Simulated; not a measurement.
# CH₆SSi (built from SMILES C[SiH2]S): a barrier at many levels of theory

Aim: the barrier and energy of one elementary step (S2–H3 formed, Si1–S2 loosened, Si1–H3 broken) from LDA up to coupled cluster, on fixed structures, to see where each rung fails.

Program: an electronic-structure code, Gaussian basis. Level of theory: single points in def2-TZVPP on PBE0-D4/def2-TZVP structures. These are calculated values, not measurements.

Levels: SPW92, PBE-D4, BLYP-D4, r2SCAN-D4, B97M-V, PBE0-D4, B3LYP-D4, r2SCAN0-D4, BHLYP-D4, CAM-B3LYP-D4, wB97X-V, wB97M-V, B2PLYP, PBE-QIDH, RPA on PBE, Hartree-Fock, MP2, CCSD, CCSD(T). The reference is CCSD(T) at the basis limit, from triple and quadruple zeta. Zero-point energies come from PBE0-D4 vibrations.

Correlated methods freeze the cores. B3LYP uses VWN-RPA correlation. B2PLYP carries no dispersion term here.

42 further runs of the same task are left out: 42 set aside as unsound or not needed.

**1. The three structures**

Charge 0, multiplicity 1. The folders r, ts and p hold the start, the saddle and the end; their coordinates stand in the first inputs.

| pair | r (Å) | ts (Å) | p (Å) |
| --- | --- | --- | --- |
| S2–H3 | 3.001 | 1.500 | 1.346 |
| Si1–S2 | 2.144 | 2.582 | 2.447 |
| Si1–H3 | 1.487 | 1.777 | 3.047 |

**2. SPW92/def2-TZVPP**

The input, r/in.yaml:

```yaml
crystal:
  periodic: [false, false, false]
  atoms:
    - {symbol: Si, position_ang: [-0.315300, -0.519137, 0.116422]}
    - {symbol: S, position_ang: [1.679844, -1.235794, 0.435849]}
    - {symbol: H, position_ang: [-0.972334, -1.298653, -0.966751]}
    - {symbol: H, position_ang: [-1.124276, -0.686177, 1.353484]}
    - {symbol: C, position_ang: [-0.163599, 1.278814, -0.348322]}
    - {symbol: H, position_ang: [1.304295, -2.488698, 0.742774]}
    - {symbol: H, position_ang: [0.316462, 1.847023, 0.451220]}
    - {symbol: H, position_ang: [-1.153101, 1.707025, -0.525906]}
    - {symbol: H, position_ang: [0.428009, 1.395596, -1.258771]}
basis:
  gaussian: {orbitals: def2-TZVPP}
hamiltonian: {xc: lda}
```

The input, ts/in.yaml:

```yaml
crystal:
  periodic: [false, false, false]
  atoms:
    - {symbol: Si, position_ang: [-0.897728, -0.412964, -0.087044]}
    - {symbol: S, position_ang: [1.446711, -1.489712, 0.013191]}
    - {symbol: H, position_ang: [0.170556, -1.665545, -0.755266]}
    - {symbol: H, position_ang: [-1.044862, -0.527586, 1.410500]}
    - {symbol: C, position_ang: [-0.252659, 1.349905, -0.326740]}
    - {symbol: H, position_ang: [1.038703, -2.413515, 0.897888]}
    - {symbol: H, position_ang: [0.455202, 1.659957, 0.443445]}
    - {symbol: H, position_ang: [-1.119012, 2.020635, -0.285050]}
    - {symbol: H, position_ang: [0.203089, 1.478824, -1.310925]}
basis:
  gaussian: {orbitals: def2-TZVPP}
hamiltonian: {xc: lda}
```

The input, p/in.yaml:

```yaml
crystal:
  periodic: [false, false, false]
  atoms:
    - {symbol: Si, position_ang: [-1.107902, -0.317769, 0.026176]}
    - {symbol: S, position_ang: [1.064557, -1.436422, 0.153734]}
    - {symbol: H, position_ang: [1.134625, -2.096585, -1.017616]}
    - {symbol: H, position_ang: [-0.904549, -0.297637, 1.546520]}
    - {symbol: C, position_ang: [-0.293775, 1.389564, -0.321695]}
    - {symbol: H, position_ang: [0.639367, -2.529404, 0.809065]}
    - {symbol: H, position_ang: [0.587012, 1.638151, 0.274240]}
    - {symbol: H, position_ang: [-1.063803, 2.135990, -0.088930]}
    - {symbol: H, position_ang: [-0.055531, 1.514111, -1.381497]}
basis:
  gaussian: {orbitals: def2-TZVPP}
hamiltonian: {xc: lda}
```

The same command starts each run, in its folder.

Run with:

```
dft run in.yaml --threads 2 --pin off --events-out ev --progress --plain --max-ram 4352MiB
```

The runs that follow: PBE-D4/def2-TZVPP; BLYP-D4/def2-TZVPP; r2SCAN-D4/def2-TZVPP; B97M-V/def2-TZVPP; PBE0-D4/def2-TZVPP; B3LYP-D4/def2-TZVPP; r2SCAN0-D4/def2-TZVPP; BHLYP-D4/def2-TZVPP; CAM-B3LYP-D4/def2-TZVPP; wB97X-V/def2-TZVPP; wB97M-V/def2-TZVPP; B2PLYP/def2-TZVPP; PBE-QIDH/def2-TZVPP; RPA on PBE/def2-TZVPP; CCSD(T)/def2-TZVPP; MP2/def2-QZVPP; Vibrations of the start structure; Vibrations of the end structure.

**Question.** What will these runs give? Wanted: barrier, CCSD(T)/CBS; reverse barrier, CCSD(T)/CBS; step energy, CCSD(T)/CBS; barrier with zero-point energy; step energy with zero-point energy; imaginary mode at the saddle; largest T1 diagnostic.

The runs gave:

| quantity | value |
| --- | --- |
| barrier, CCSD(T)/CBS | 287.2 kJ/mol |
| reverse barrier, CCSD(T)/CBS | 43.7 kJ/mol |
| step energy, CCSD(T)/CBS | +243.5 kJ/mol |
| barrier with zero-point energy | 276.3 kJ/mol |
| step energy with zero-point energy | +241.2 kJ/mol |
| imaginary mode at the saddle | 377i cm⁻¹ |
| largest T1 diagnostic | 0.015 |

**Reading.** Among the functionals CAM-B3LYP-D4 lands nearest to CCSD(T)/CBS (+0.7 kJ/mol) and SPW92 farthest (-49.3 kJ/mol). By rung, the mean size of the error is: LDA 49.3, GGA 42.7, meta-GGA 17.9, hybrid 12.2, range-separated hybrid 5.2, double hybrid 6.1 kJ/mol. PBE-D4 gives a barrier 44.0 kJ/mol too low, outside chemical accuracy (1 kcal/mol, 4.2 kJ/mol). Every functional without exact exchange puts the barrier too low, the usual mark of self-interaction error, which favours the spread-out density of a saddle. The barrier rises with the share of exact exchange, from BLYP-D4 through B3LYP-D4 to BHLYP-D4 (-41.4, -18.4, +12.7 kJ/mol). Hartree-Fock, with no correlation, is off by +54.4 kJ/mol. Zero-point motion lowers the barrier by 10.9 kJ/mol. The restricted Hartree–Fock reference is unstable towards an unrestricted one at one or more of these structures.

Run times: 98 of the runs behind this (inputs of 3 to 9 atoms) took 0.2 to 88 s of wall time each (median 2.8 s), on 2 threads (processor not recorded). Of these: CCSD(T)/def2-QZVPP (3 atoms), 1.9 s; B3LYP-D4/def2-TZVPP (5 runs, 3 to 9 atoms), 0.3 to 2.6 s each; PBE0-D4/def2-TZVPP (5 runs, 3 to 9 atoms), 0.3 to 2.9 s each; wB97X-V/def2-TZVPP (5 runs, 3 to 9 atoms), 0.75 to 8 s each; MP2/def2-QZVPP (4 runs, 6 to 9 atoms), 4.5 to 20 s each; PBE0-D4/def2-TZVP vibrational analysis (5 runs, 3 to 9 atoms), 2 to 88 s each. This isn't a like-for-like benchmark. The program was a development build.
